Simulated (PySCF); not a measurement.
# C2H2O (ethenone): levels of theory compared

We compute a comparison of 5 runs (HF/STO-3G, HF/3-21G, SVWN5/STO-3G, PBE0/def2-SVP, TPSS/def2-SVP) of C2H2O (ethenone). 

The calculation is run with PySCF 2.14.0.

**1. Starting point**

C2H2O: 5 atoms, total charge 0, spin state singlet. As SMILES, `C=C=O`. Geometry: relaxed at PBE0-D4/def2-TZVP.

Bond lengths: C1–C2 1.307 Å, C2–O3 1.156 Å, C1–H4 1.080 Å, C1–H5 1.080 Å. Angles: C1–C2–O3 180.0°, C2–C1–H4 119.5°, C2–C1–H5 119.5°, H4–C1–H5 121.1°.

**2. Energy and gradient at HF/STO-3G (run 1)**

run.py

```python
# C=C=O
import pyscf.grad
from pyscf import gto

mol = gto.M(
    atom='''
C     -0.683703     0.527234    -0.511549
C      1.011570    -0.812204     0.685026
O      2.511446    -1.997441     1.743650
H     -2.275419    -0.410637    -1.377799
H     -0.469597     2.553776    -0.617562
''',
    basis='sto-3g',
    max_memory=1860,
    charge=0,
    verbose=4,
    spin=0,
    unit='bohr',
)

calc0 = mol.RHF()
calc0.conv_tol = 1e-10
calc0.kernel()
if not calc0.converged:
    calc0 = calc0.newton().run(calc0.mo_coeff, calc0.mo_occ)

energy = calc0.e_tot
print(f'total energy: {energy:.8f} hartree')
grad = calc0.Gradients().kernel()
calc0.analyze()
```

Launch:

```
$ OMP_NUM_THREADS=1 python run.py
```

What it wrote:

```text
PySCF version 2.14.0

[... 75 lines left out ...]
One-electron Energy =                 -320.790076009428276
[... 6 lines left out ...]
MO #2   energy= -11.1709542655165  occ= 2
[... 4 lines left out ...]
MO #7   energy= -0.596444480944043 occ= 2
[... 4 lines left out ...]
MO #12  energy= 0.268203693030886  occ= 0
[... 4 lines left out ...]
MO #17  energy= 1.32331297173553   occ= 0
[... 25 lines left out ...]
Dipole moment(X, Y, Z, Debye): -0.46766,  0.36960, -0.33001
```

Wall time 2.1 s (1 thread of Intel Xeon at 2.70GHz, shared host); peak memory 0.12 GiB.

**3. Energy and forces at HF/3-21G (run 2)**

geometry.xyz

```xyz
5
C2H2O
C     -0.361800     0.279000    -0.270700
C      0.535300    -0.429800     0.362500
O      1.329000    -1.057000     0.922700
H     -1.204100    -0.217300    -0.729100
H     -0.248500     1.351400    -0.326800
```

job.py

```python
import pyscf.grad
from pyscf import gto, scf

mol = gto.Mole()
mol.atom = 'geometry.xyz'
mol.spin = 0
mol.verbose = 4
mol.max_memory = 1860
mol.basis = '3-21g'
mol.build()

mf = scf.RHF(mol)
mf.conv_tol = 1e-10
mf.kernel()
if not mf.converged:
    mf = mf.newton().run(mf.mo_coeff, mf.mo_occ)

e_tot = mf.e_tot
print('E(%s) = %.9f' % ('HF', e_tot))
grad = mf.Gradients().kernel()
dip = mf.dip_moment()
pop, q = mf.mulliken_pop()
```

Launch:

```
$ OMP_NUM_THREADS=1 python job.py
```

What it wrote:

```text
PySCF version 2.14.0

[... 61 lines left out ...]
converged SCF energy = -150.87614503585
[... 12 lines left out ...]
Dipole moment(X, Y, Z, Debye): -1.18785,  0.93868, -0.83830
[... 37 lines left out ...]
charge of    4H =      0.27717
```

Wall time 2.1 s (1 thread of Intel Xeon at 2.70GHz, shared host); peak memory 0.12 GiB.

**4. Energy and forces at SVWN5/STO-3G (run 3)**

run.py

```python
import pyscf.grad
from pyscf import gto, dft

mol = gto.M(
    atom='''
C     -0.361800     0.279000    -0.270700
C      0.535300    -0.429800     0.362500
O      1.329000    -1.057000     0.922700
H     -1.204100    -0.217300    -0.729100
H     -0.248500     1.351400    -0.326800
''',
    basis='sto-3g',
    verbose=4,
    max_memory=1860,
)

ks = dft.RKS(mol, xc='svwn')
ks.conv_tol = 1e-10
ks.grids.level = 5
ks.kernel()
if not ks.converged:
    ks = ks.newton().run(ks.mo_coeff, ks.mo_occ)

energy = ks.e_tot
print('E = %.10f Eh' % energy)
grad = ks.Gradients().kernel()
dip = ks.dip_moment()
pop, q = ks.mulliken_pop()
```

Launch:

```
$ OMP_NUM_THREADS=1 python run.py
```

What it wrote:

```text
PySCF version 2.14.0

[... 73 lines left out ...]
converged SCF energy = -149.312173112953
[... 13 lines left out ...]
Dipole moment(X, Y, Z, Debye): -0.37154,  0.29366, -0.26218
[... 23 lines left out ...]
charge of    4H =      0.12067
```

Wall time 4.8 s (1 thread of Intel Xeon at 2.70GHz, shared host); peak memory 0.18 GiB.

Run 4 isn't shown in full; the table further down has it.

**5. Energy and forces at TPSS/def2-SVP (run 5)**

run.py

```python
from pyscf import gto, dft

system = gto.M(
    atom=[
    ('C', (-0.361800, 0.279000, -0.270700)),
    ('C', (0.535300, -0.429800, 0.362500)),
    ('O', (1.329000, -1.057000, 0.922700)),
    ('H', (-1.204100, -0.217300, -0.729100)),
    ('H', (-0.248500, 1.351400, -0.326800)),
],
    max_memory=1860,
    basis='def2-svp',
    verbose=4,
)

mf = dft.RKS(system)
mf.xc = 'tpss'
mf.conv_tol = 1e-10
mf.grids.level = 5
mf.kernel()
if not mf.converged:
    mf = mf.newton().run(mf.mo_coeff, mf.mo_occ)

etot = mf.e_tot
print('E(%s) = %.9f' % ('TPSS', etot))
grad = mf.nuc_grad_method().kernel()
mf.analyze()
```

Launch:

```
$ OMP_NUM_THREADS=1 python run.py
```

What it wrote:

```text
PySCF version 2.14.0

[... 91 lines left out ...]
One-electron Energy =                 -322.446298009476777
[... 12 lines left out ...]
MO #8   energy= -0.437089389672785 occ= 2
[... 10 lines left out ...]
MO #19  energy= 0.442716202363344  occ= 0
[... 10 lines left out ...]
MO #30  energy= 1.05514203948372   occ= 0
[... 10 lines left out ...]
MO #41  energy= 2.19251935659286   occ= 0
[... 10 lines left out ...]
MO #52  energy= 3.69938944731752   occ= 0
[... 60 lines left out ...]
Dipole moment(X, Y, Z, Debye): -0.85029,  0.67195, -0.60008
```

Wall time 24 s (1 thread of Intel Xeon at 2.70GHz, shared host); peak memory 0.54 GiB.

**6. The series**

```
run          level  integration grid  energy (Eh)  dipole moment (D)  HOMO energy (eV)  LUMO energy (eV)  wall time
  1      HF/STO-3G                 –  -149.724310               0.68             -7.42              7.30      2.1 s
  2       HF/3-21G                 –  -150.876145               1.73             -9.71              3.76      2.1 s
  3   SVWN5/STO-3G                 5  -149.312173               0.54             -2.97              0.68      4.8 s
  4  PBE0/def2-SVP                 5  -152.312009               1.35             -7.00             -0.79       13 s
  5  TPSS/def2-SVP                 5  -152.512740               1.24             -5.72             -1.75       24 s
```

**7. Summary of results**

| quantity | value |
| --- | --- |
| run 5: total energy | -152.51274 Eh |
| run 5: dipole moment | 1.24 D |
| run 5: HOMO energy | -5.72 eV |
| run 5: LUMO energy | -1.75 eV |
| run 5: HOMO–LUMO gap | 3.97 eV |
| run 5: largest force on an atom | 1.873 eV/Å |

In words: The dipole moment (its size) runs from 0.54 D (SVWN5/STO-3G) to 1.73 D (HF/3-21G). The two ends differ in method and basis. The HOMO–LUMO gap runs from 3.65 eV (SVWN5/STO-3G) to 14.72 eV (HF/STO-3G). Exact exchange widens orbital gaps. Totals of different functionals can't be ranked against each other. In runs 1, 3 the basis is minimal, so the values are rough. All runs together took 46 s, the longest 24 s.
